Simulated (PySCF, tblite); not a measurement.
# C2H5NO2S: diradical character, part 2 of 4

tblite 0.8.0 and PySCF 2.14.0. Atoms count from 0.

## Step 7: Diradical character: HF/def2-SVP, geometry of multiplicity 3

The job: settings as JSON, then the geometry in Å.

```
{"job": {"kind": "bs", "xc": "HF", "basis": "def2-SVP", "rks": true, "grid": 1}, "charge": 0, "high_spin_multiplicity": 3}
C      1.014509    -0.246800    -0.558912
N      2.293948    -0.184578    -0.169795
S     -0.322424     0.203182     0.508345
C     -1.759959    -0.075933    -0.493062
O     -0.349386    -0.745824     1.624303
O     -0.222216     1.638454     0.784896
H      2.789870     0.704145    -0.161433
H      2.693332    -0.917938     0.412069
H     -1.799786    -1.136624    -0.769482
H     -2.612999     0.191558     0.145270
H     -1.714040     0.575601    -1.374125
```

Method: HF/def2-SVP high-spin, broken-symmetry and restricted single points, gas phase.

Standard output:

```text
high-spin state, multiplicity 3
final grid: 94432 points
cycle   1  E = -679.5363262487  dE =  1.713e+00  |g| = 7.248e-01  |ddm| = 2.739e+00
cycle   2  E = -679.6765285292  dE = -1.402e-01  |g| = 5.498e-01  |ddm| = 1.165e+00
cycle   3  E = -679.7994830123  dE = -1.230e-01  |g| = 8.001e-02  |ddm| = 4.984e-01
cycle   4  E = -679.8069854659  dE = -7.502e-03  |g| = 3.044e-02  |ddm| = 1.636e-01
cycle   5  E = -679.8087568055  dE = -1.771e-03  |g| = 2.039e-02  |ddm| = 7.164e-02
cycle   6  E = -679.8096751150  dE = -9.183e-04  |g| = 1.071e-02  |ddm| = 5.745e-02
cycle   7  E = -679.8101014862  dE = -4.264e-04  |g| = 4.990e-03  |ddm| = 4.991e-02
cycle   8  E = -679.8101759842  dE = -7.450e-05  |g| = 1.776e-03  |ddm| = 2.255e-02
cycle   9  E = -679.8101829595  dE = -6.975e-06  |g| = 7.338e-04  |ddm| = 6.017e-03
cycle  10  E = -679.8101839185  dE = -9.591e-07  |g| = 2.972e-04  |ddm| = 2.018e-03
cycle  11  E = -679.8101840632  dE = -1.446e-07  |g| = 1.268e-04  |ddm| = 7.483e-04
cycle  12  E = -679.8101840833  dE = -2.011e-08  |g| = 5.819e-05  |ddm| = 2.583e-04
cycle  13  E = -679.8101840869  dE = -3.584e-09  |g| = 2.471e-05  |ddm| = 1.112e-04
converged SCF energy = -679.8101840869

broken-symmetry state, M_S = 0, start: spins of the second site flipped
final grid: 44520 points
cycle   1  E = -679.7803411666  dE = -8.616e-03  |g| = 3.393e-02  |ddm| = 1.723e-01
cycle   2  E = -679.7817204012  dE = -1.379e-03  |g| = 1.631e-02  |ddm| = 7.315e-02
cycle   3  E = -679.7823246326  dE = -6.042e-04  |g| = 7.979e-03  |ddm| = 5.861e-02
cycle   4  E = -679.7824914995  dE = -1.669e-04  |g| = 4.366e-03  |ddm| = 2.650e-02
cycle   5  E = -679.7825570580  dE = -6.556e-05  |g| = 1.559e-03  |ddm| = 2.185e-02
cycle   6  E = -679.7825626168  dE = -5.559e-06  |g| = 8.955e-04  |ddm| = 4.576e-03
cycle   7  E = -679.7825649628  dE = -2.346e-06  |g| = 3.333e-04  |ddm| = 3.851e-03
cycle   8  E = -679.7825653353  dE = -3.725e-07  |g| = 1.644e-04  |ddm| = 1.403e-03
cycle   9  E = -679.7825654400  dE = -1.048e-07  |g| = 9.016e-05  |ddm| = 7.567e-04
cycle  10  E = -679.7825654739  dE = -3.391e-08  |g| = 6.514e-05  |ddm| = 3.925e-04
cycle  11  E = -679.7825654970  dE = -2.302e-08  |g| = 5.582e-05  |ddm| = 3.123e-04
cycle  12  E = -679.7825655123  dE = -1.536e-08  |g| = 5.271e-05  |ddm| = 2.223e-04
cycle  13  E = -679.7825655356  dE = -2.327e-08  |g| = 5.055e-05  |ddm| = 3.397e-04
cycle  14  E = -679.7825655743  dE = -3.875e-08  |g| = 4.755e-05  |ddm| = 5.945e-04
cycle  15  E = -679.7825656530  dE = -7.866e-08  |g| = 4.184e-05  |ddm| = 1.360e-03
cycle  16  E = -679.7825657648  dE = -1.118e-07  |g| = 2.917e-05  |ddm| = 2.598e-03
cycle  17  E = -679.7825658236  dE = -5.885e-08  |g| = 1.703e-05  |ddm| = 2.440e-03
cycle  18  E = -679.7825658372  dE = -1.360e-08  |g| = 8.200e-06  |ddm| = 1.399e-03
cycle  19  E = -679.7825658384  dE = -1.203e-09  |g| = 4.238e-06  |ddm| = 3.973e-04
converged SCF energy = -679.7825658384

<S^2> high spin = 2.0171, broken symmetry = 0.9940
E(HS) - E(BS) = -6061.50 cm-1
J_noodleman = 6061.50 cm-1
J_unprojected = 3030.75 cm-1
J_yamaguchi = 5924.79 cm-1

restricted closed-shell singlet
final grid: 44520 points
cycle   1  E = -679.7327746943  dE = -1.074e-02  |g| = 5.100e-02  |ddm| = 3.004e-01
cycle   2  E = -679.7337078353  dE = -9.331e-04  |g| = 2.245e-02  |ddm| = 1.026e-01
cycle   3  E = -679.7338864241  dE = -1.786e-04  |g| = 9.233e-03  |ddm| = 3.102e-02
cycle   4  E = -679.7339431529  dE = -5.673e-05  |g| = 3.545e-03  |ddm| = 2.784e-02
cycle   5  E = -679.7339511043  dE = -7.951e-06  |g| = 1.436e-03  |ddm| = 9.498e-03
cycle   6  E = -679.7339530451  dE = -1.941e-06  |g| = 5.480e-04  |ddm| = 5.107e-03
cycle   7  E = -679.7339535418  dE = -4.967e-07  |g| = 3.530e-04  |ddm| = 2.150e-03
cycle   8  E = -679.7339538787  dE = -3.369e-07  |g| = 3.131e-04  |ddm| = 1.556e-03
cycle   9  E = -679.7339542843  dE = -4.055e-07  |g| = 2.851e-04  |ddm| = 2.015e-03
cycle  10  E = -679.7339551913  dE = -9.070e-07  |g| = 2.259e-04  |ddm| = 5.313e-03
cycle  11  E = -679.7339563389  dE = -1.148e-06  |g| = 1.059e-04  |ddm| = 1.118e-02
cycle  12  E = -679.7339565129  dE = -1.740e-07  |g| = 5.307e-05  |ddm| = 4.604e-03
cycle  13  E = -679.7339565333  dE = -2.038e-08  |g| = 1.712e-05  |ddm| = 1.763e-03
cycle  14  E = -679.7339565342  dE = -9.633e-10  |g| = 7.599e-06  |ddm| = 3.546e-04
converged SCF energy = -679.7339565342
```

It took 6.1 s on 1 thread of Arm Neoverse N1, shared host; peak memory 0.47 GiB.

From this job:

```
                                                                           quantity          value
                                                                      J (Yamaguchi)      5925 cm⁻¹
                                                      low less high spin, projected  34.2 kcal/mol
closed shell less high spin (no spin gap: the broken-symmetry state lies far lower)  47.8 kcal/mol
```

## Step 8: Diradical character: TPSS/def2-SVP, geometry of multiplicity 3

Settings changed since step 7:

```diff
@@ -1,2 +1,2 @@
-{"job": {"kind": "bs", "xc": "HF", "basis": "def2-SVP", "rks": true, "grid": 1}, "charge": 0, "high_spin_multiplicity": 3}
+{"job": {"kind": "bs", "xc": "TPSS", "basis": "def2-SVP", "rks": true, "grid": 2}, "charge": 0, "high_spin_multiplicity": 3}
 C      1.014509    -0.246800    -0.558912
```

Method: TPSS/def2-SVP high-spin, broken-symmetry and restricted single points, gas phase.

Standard output:

```text
high-spin state, multiplicity 3
final grid: 94432 points
cycle   1  E = -682.1097271312  dE = -1.911e-02  |g| = 2.789e-01  |ddm| = 7.386e-01
cycle   2  E = -681.9657567861  dE =  1.440e-01  |g| = 6.365e-01  |ddm| = 9.133e-01
cycle   3  E = -682.1442928245  dE = -1.785e-01  |g| = 4.632e-02  |ddm| = 6.139e-01
cycle   4  E = -682.1451983925  dE = -9.056e-04  |g| = 1.141e-02  |ddm| = 7.007e-02
cycle   5  E = -682.1452510081  dE = -5.262e-05  |g| = 7.406e-03  |ddm| = 2.628e-02
cycle   6  E = -682.1452796696  dE = -2.866e-05  |g| = 2.354e-03  |ddm| = 9.525e-03
cycle   7  E = -682.1452821198  dE = -2.450e-06  |g| = 8.974e-04  |ddm| = 3.749e-03
cycle   8  E = -682.1452825359  dE = -4.161e-07  |g| = 4.001e-04  |ddm| = 1.376e-03
cycle   9  E = -682.1452826107  dE = -7.485e-08  |g| = 1.335e-04  |ddm| = 5.696e-04
cycle  10  E = -682.1452826157  dE = -4.933e-09  |g| = 9.533e-05  |ddm| = 2.072e-04
converged SCF energy = -682.1452826157

broken-symmetry state, M_S = 0, start: spins of the second site flipped
final grid: 94432 points
cycle   1  E = -682.1310977464  dE = -4.211e-03  |g| = 3.500e-02  |ddm| = 2.416e-01
cycle   2  E = -682.1285085065  dE =  2.589e-03  |g| = 8.103e-02  |ddm| = 1.254e-01
cycle   3  E = -682.1317885944  dE = -3.280e-03  |g| = 1.031e-02  |ddm| = 8.574e-02
cycle   4  E = -682.1318189607  dE = -3.037e-05  |g| = 6.679e-03  |ddm| = 1.483e-02
cycle   5  E = -682.1318367525  dE = -1.779e-05  |g| = 2.336e-03  |ddm| = 8.349e-03
cycle   6  E = -682.1318392479  dE = -2.495e-06  |g| = 1.429e-03  |ddm| = 4.339e-03
cycle   7  E = -682.1318399219  dE = -6.740e-07  |g| = 8.356e-04  |ddm| = 2.152e-03
cycle   8  E = -682.1318402233  dE = -3.014e-07  |g| = 2.006e-04  |ddm| = 1.069e-03
cycle   9  E = -682.1318402614  dE = -3.811e-08  |g| = 8.261e-05  |ddm| = 6.075e-04
cycle  10  E = -682.1318402757  dE = -1.431e-08  |g| = 5.273e-05  |ddm| = 3.238e-04
cycle  11  E = -682.1318402935  dE = -1.777e-08  |g| = 4.773e-05  |ddm| = 4.691e-04
cycle  12  E = -682.1318403132  dE = -1.969e-08  |g| = 4.470e-05  |ddm| = 5.446e-04
cycle  13  E = -682.1318403786  dE = -6.542e-08  |g| = 3.965e-05  |ddm| = 2.010e-03
cycle  14  E = -682.1318404512  dE = -7.256e-08  |g| = 4.741e-05  |ddm| = 2.845e-03
cycle  15  E = -682.1318405138  dE = -6.261e-08  |g| = 2.944e-05  |ddm| = 3.804e-03
cycle  16  E = -682.1318405316  dE = -1.782e-08  |g| = 2.844e-05  |ddm| = 2.276e-03
cycle  17  E = -682.1318405354  dE = -3.792e-09  |g| = 1.388e-05  |ddm| = 1.206e-03
converged SCF energy = -682.1318405354

<S^2> high spin = 2.0060, broken symmetry = 1.0071
E(HS) - E(BS) = -2950.20 cm-1
J_noodleman = 2950.20 cm-1
J_unprojected = 1475.10 cm-1
J_yamaguchi = 2953.42 cm-1

restricted closed-shell singlet
final grid: 94432 points
cycle   1  E = -682.0059879508  dE =  7.019e-02  |g| = 5.863e-01  |ddm| = 2.707e+00
cycle   2  E = -681.2856285531  dE =  7.204e-01  |g| = 1.749e+00  |ddm| = 2.804e+00
cycle   3  E = -682.0706794151  dE = -7.851e-01  |g| = 3.076e-01  |ddm| = 1.258e+00
cycle   4  E = -682.0751519884  dE = -4.473e-03  |g| = 2.300e-01  |ddm| = 2.765e+00
cycle   5  E = -682.0633859605  dE =  1.177e-02  |g| = 3.550e-01  |ddm| = 2.711e+00
cycle   6  E = -682.0740127504  dE = -1.063e-02  |g| = 2.878e-01  |ddm| = 1.188e+00
cycle   7  E = -682.0784696234  dE = -4.457e-03  |g| = 2.378e-01  |ddm| = 1.564e+00
cycle   8  E = -682.0734534211  dE =  5.016e-03  |g| = 2.408e-01  |ddm| = 2.665e+00
cycle   9  E = -682.0750294498  dE = -1.576e-03  |g| = 2.273e-01  |ddm| = 9.108e-02
cycle  10  E = -682.0750999210  dE = -7.047e-05  |g| = 2.269e-01  |ddm| = 1.997e-01
cycle  11  E = -682.0745976218  dE =  5.023e-04  |g| = 2.775e-01  |ddm| = 2.733e+00
cycle  12  E = -682.0745138515  dE =  8.377e-05  |g| = 2.771e-01  |ddm| = 1.859e-02
cycle  13  E = -682.0832995379  dE = -8.786e-03  |g| = 2.113e-01  |ddm| = 1.135e+00
cycle  14  E = -682.0803337522  dE =  2.966e-03  |g| = 1.981e-01  |ddm| = 2.030e+00
cycle  15  E = -682.0831069018  dE = -2.773e-03  |g| = 2.138e-01  |ddm| = 1.507e+00
cycle  16  E = -682.0822777211  dE =  8.292e-04  |g| = 1.984e-01  |ddm| = 1.415e+00
cycle  17  E = -682.0715483444  dE =  1.073e-02  |g| = 2.541e-01  |ddm| = 1.603e+00
cycle  18  E = -682.0704308249  dE =  1.118e-03  |g| = 2.634e-01  |ddm| = 1.637e-01
cycle  19  E = -682.0701159933  dE =  3.148e-04  |g| = 2.659e-01  |ddm| = 2.496e-02
cycle  20  E = -682.0737689036  dE = -3.653e-03  |g| = 2.406e-01  |ddm| = 6.965e-02
cycle  21  E = -682.0831544961  dE = -9.386e-03  |g| = 2.144e-01  |ddm| = 2.574e+00
cycle  22  E = -682.0851027533  dE = -1.948e-03  |g| = 1.947e-01  |ddm| = 1.389e-01
cycle  23  E = -682.0665416134  dE =  1.856e-02  |g| = 3.073e-01  |ddm| = 2.013e+00
cycle  24  E = -682.0770142678  dE = -1.047e-02  |g| = 2.301e-01  |ddm| = 5.118e-01
cycle  25  E = -682.0768356423  dE =  1.786e-04  |g| = 2.343e-01  |ddm| = 1.114e-01
cycle  26  E = -682.0762011912  dE =  6.345e-04  |g| = 2.377e-01  |ddm| = 8.992e-02
cycle  27  E = -682.0773870589  dE = -1.186e-03  |g| = 2.229e-01  |ddm| = 2.851e-01
cycle  28  E = -682.0750913559  dE =  2.296e-03  |g| = 2.392e-01  |ddm| = 2.687e+00
cycle  29  E = -682.0709649639  dE =  4.126e-03  |g| = 2.643e-01  |ddm| = 3.208e-01
cycle  30  E = -682.0715492205  dE = -5.843e-04  |g| = 2.648e-01  |ddm| = 1.865e-01
cycle  31  E = -682.0772721392  dE = -5.723e-03  |g| = 2.192e-01  |ddm| = 2.693e+00
cycle  32  E = -682.0705636911  dE =  6.708e-03  |g| = 2.633e-01  |ddm| = 4.955e-01
cycle  33  E = -682.0717057358  dE = -1.142e-03  |g| = 2.558e-01  |ddm| = 4.125e-02
cycle  34  E = -682.0715772212  dE =  1.285e-04  |g| = 2.506e-01  |ddm| = 7.283e-02
cycle  35  E = -682.0691824460  dE =  2.395e-03  |g| = 2.753e-01  |ddm| = 1.181e-01
SCF not converged, last energy = -682.0691824460
restart with level shift 0.3
final grid: 94432 points
cycle   1  E = -682.0856426206  dE = -9.461e-03  |g| = 1.713e-01  |ddm| = 3.324e-01
cycle   2  E = -682.0844317420  dE =  1.211e-03  |g| = 2.061e-01  |ddm| = 2.668e-01
cycle   3  E = -682.0925157070  dE = -8.084e-03  |g| = 7.120e-02  |ddm| = 1.132e-01
cycle   4  E = -682.0938230093  dE = -1.307e-03  |g| = 2.004e-02  |ddm| = 6.269e-02
cycle   5  E = -682.0939808115  dE = -1.578e-04  |g| = 6.168e-03  |ddm| = 2.911e-02
cycle   6  E = -682.0940083557  dE = -2.754e-05  |g| = 4.834e-03  |ddm| = 1.455e-02
cycle   7  E = -682.0940206316  dE = -1.228e-05  |g| = 1.799e-03  |ddm| = 9.278e-03
cycle   8  E = -682.0940241484  dE = -3.517e-06  |g| = 1.165e-03  |ddm| = 5.440e-03
cycle   9  E = -682.0940256997  dE = -1.551e-06  |g| = 8.432e-04  |ddm| = 3.222e-03
cycle  10  E = -682.0940264077  dE = -7.080e-07  |g| = 5.588e-04  |ddm| = 2.063e-03
cycle  11  E = -682.0940267281  dE = -3.204e-07  |g| = 3.960e-04  |ddm| = 1.338e-03
cycle  12  E = -682.0940268728  dE = -1.448e-07  |g| = 3.051e-04  |ddm| = 8.926e-04
cycle  13  E = -682.0940269513  dE = -7.845e-08  |g| = 2.168e-04  |ddm| = 5.973e-04
cycle  14  E = -682.0940269886  dE = -3.736e-08  |g| = 1.713e-04  |ddm| = 4.145e-04
cycle  15  E = -682.0940270090  dE = -2.036e-08  |g| = 1.350e-04  |ddm| = 2.925e-04
cycle  16  E = -682.0940270204  dE = -1.140e-08  |g| = 1.009e-04  |ddm| = 2.114e-04
cycle  17  E = -682.0940270268  dE = -6.427e-09  |g| = 7.376e-05  |ddm| = 1.572e-04
level shift removed, Fock matrix diagonalised once more
converged SCF energy = -682.0940270268
```

Run time: 2.1 min. Hardware: 1 thread of Arm Neoverse N1, shared host; peak memory 0.5 GiB.

Key values:

```
                                                                           quantity          value
                                                                      J (Yamaguchi)      2953 cm⁻¹
                                                      low less high spin, projected  16.9 kcal/mol
closed shell less high spin (no spin gap: the broken-symmetry state lies far lower)  32.2 kcal/mol
```

## Step 9: Diradical character: B3LYP/def2-SVP, geometry of multiplicity 3

Settings changed since step 8:

```diff
@@ -1,2 +1,2 @@
-{"job": {"kind": "bs", "xc": "TPSS", "basis": "def2-SVP", "rks": true, "grid": 2}, "charge": 0, "high_spin_multiplicity": 3}
+{"job": {"kind": "bs", "xc": "B3LYP", "basis": "def2-SVP", "rks": true, "grid": 1}, "charge": 0, "high_spin_multiplicity": 3}
 C      1.014509    -0.246800    -0.558912
```

With the program's defaults for keys left out, this is: B3LYP/def2-SVP high-spin, broken-symmetry and restricted single points, gas phase.

Standard output:

```text
high-spin state, multiplicity 3
final grid: 44520 points
cycle   1  E = -682.0721688487  dE = -3.293e-02  |g| = 1.572e-01  |ddm| = 5.726e-01
cycle   2  E = -682.0510890182  dE =  2.108e-02  |g| = 2.729e-01  |ddm| = 4.411e-01
cycle   3  E = -682.0836521423  dE = -3.256e-02  |g| = 3.753e-02  |ddm| = 2.709e-01
cycle   4  E = -682.0842112462  dE = -5.591e-04  |g| = 5.871e-03  |ddm| = 3.884e-02
cycle   5  E = -682.0842470251  dE = -3.578e-05  |g| = 3.345e-03  |ddm| = 1.608e-02
cycle   6  E = -682.0842535693  dE = -6.544e-06  |g| = 1.608e-03  |ddm| = 5.622e-03
cycle   7  E = -682.0842551686  dE = -1.599e-06  |g| = 3.736e-04  |ddm| = 3.322e-03
cycle   8  E = -682.0842552356  dE = -6.692e-08  |g| = 2.113e-04  |ddm| = 5.805e-04
cycle   9  E = -682.0842552588  dE = -2.322e-08  |g| = 5.503e-05  |ddm| = 2.878e-04
cycle  10  E = -682.0842552591  dE = -3.643e-10  |g| = 5.920e-05  |ddm| = 1.013e-04
converged SCF energy = -682.0842552591

broken-symmetry state, M_S = 0, start: spins of the second site flipped
final grid: 44520 points
cycle   1  E = -682.0701568825  dE = -4.040e-03  |g| = 1.962e-02  |ddm| = 1.795e-01
cycle   2  E = -682.0701686802  dE = -1.180e-05  |g| = 2.488e-02  |ddm| = 5.376e-02
cycle   3  E = -682.0704526163  dE = -2.839e-04  |g| = 7.445e-03  |ddm| = 2.687e-02
cycle   4  E = -682.0704772758  dE = -2.466e-05  |g| = 4.978e-03  |ddm| = 1.125e-02
cycle   5  E = -682.0704881088  dE = -1.083e-05  |g| = 1.053e-03  |ddm| = 5.435e-03
cycle   6  E = -682.0704888137  dE = -7.049e-07  |g| = 5.752e-04  |ddm| = 2.148e-03
cycle   7  E = -682.0704890078  dE = -1.941e-07  |g| = 2.321e-04  |ddm| = 1.042e-03
cycle   8  E = -682.0704890404  dE = -3.264e-08  |g| = 1.470e-04  |ddm| = 4.434e-04
cycle   9  E = -682.0704890605  dE = -2.007e-08  |g| = 5.984e-05  |ddm| = 2.759e-04
cycle  10  E = -682.0704890786  dE = -1.813e-08  |g| = 4.879e-05  |ddm| = 3.260e-04
cycle  11  E = -682.0704890955  dE = -1.692e-08  |g| = 4.664e-05  |ddm| = 3.146e-04
cycle  12  E = -682.0704891272  dE = -3.164e-08  |g| = 4.553e-05  |ddm| = 6.004e-04
cycle  13  E = -682.0704892050  dE = -7.782e-08  |g| = 4.325e-05  |ddm| = 1.541e-03
cycle  14  E = -682.0704894438  dE = -2.389e-07  |g| = 3.709e-05  |ddm| = 5.528e-03
cycle  15  E = -682.0704897352  dE = -2.913e-07  |g| = 2.469e-05  |ddm| = 1.126e-02
cycle  16  E = -682.0704897728  dE = -3.766e-08  |g| = 1.841e-05  |ddm| = 3.547e-03
cycle  17  E = -682.0704897816  dE = -8.783e-09  |g| = 9.599e-06  |ddm| = 1.661e-03
converged SCF energy = -682.0704897816

<S^2> high spin = 2.0062, broken symmetry = 1.0071
E(HS) - E(BS) = -3021.17 cm-1
J_noodleman = 3021.17 cm-1
J_unprojected = 1510.59 cm-1
J_yamaguchi = 3023.76 cm-1

restricted closed-shell singlet
final grid: 44520 points
cycle   1  E = -682.0129093376  dE =  1.424e-03  |g| = 2.721e-01  |ddm| = 4.892e-01
cycle   2  E = -681.9387338429  dE =  7.418e-02  |g| = 6.165e-01  |ddm| = 6.540e-01
cycle   3  E = -682.0296637294  dE = -9.093e-02  |g| = 4.857e-02  |ddm| = 4.759e-01
cycle   4  E = -682.0301872777  dE = -5.235e-04  |g| = 2.124e-02  |ddm| = 6.155e-02
cycle   5  E = -682.0302693536  dE = -8.208e-05  |g| = 7.123e-03  |ddm| = 2.448e-02
cycle   6  E = -682.0302794392  dE = -1.009e-05  |g| = 2.218e-03  |ddm| = 8.889e-03
cycle   7  E = -682.0302808698  dE = -1.431e-06  |g| = 5.522e-04  |ddm| = 3.647e-03
cycle   8  E = -682.0302810595  dE = -1.897e-07  |g| = 2.634e-04  |ddm| = 1.718e-03
cycle   9  E = -682.0302812098  dE = -1.503e-07  |g| = 3.569e-04  |ddm| = 2.305e-03
cycle  10  E = -682.0302812663  dE = -5.656e-08  |g| = 2.806e-04  |ddm| = 6.753e-04
cycle  11  E = -682.0302815199  dE = -2.535e-07  |g| = 3.232e-04  |ddm| = 4.015e-03
cycle  12  E = -682.0302820257  dE = -5.058e-07  |g| = 2.268e-04  |ddm| = 9.593e-03
cycle  13  E = -682.0302823989  dE = -3.732e-07  |g| = 1.314e-04  |ddm| = 1.160e-02
cycle  14  E = -682.0302825124  dE = -1.135e-07  |g| = 3.068e-05  |ddm| = 9.627e-03
cycle  15  E = -682.0302825137  dE = -1.328e-09  |g| = 2.193e-05  |ddm| = 7.177e-04
converged SCF energy = -682.0302825137
```

Run time: 22 s. Hardware: 1 thread of Arm Neoverse N1, shared host; peak memory 0.5 GiB.

Key values:

```
                                                                           quantity          value
                                                                      J (Yamaguchi)      3024 cm⁻¹
                                                      low less high spin, projected  17.3 kcal/mol
closed shell less high spin (no spin gap: the broken-symmetry state lies far lower)  33.9 kcal/mol
```

(Part 2 of 4 ends here.)
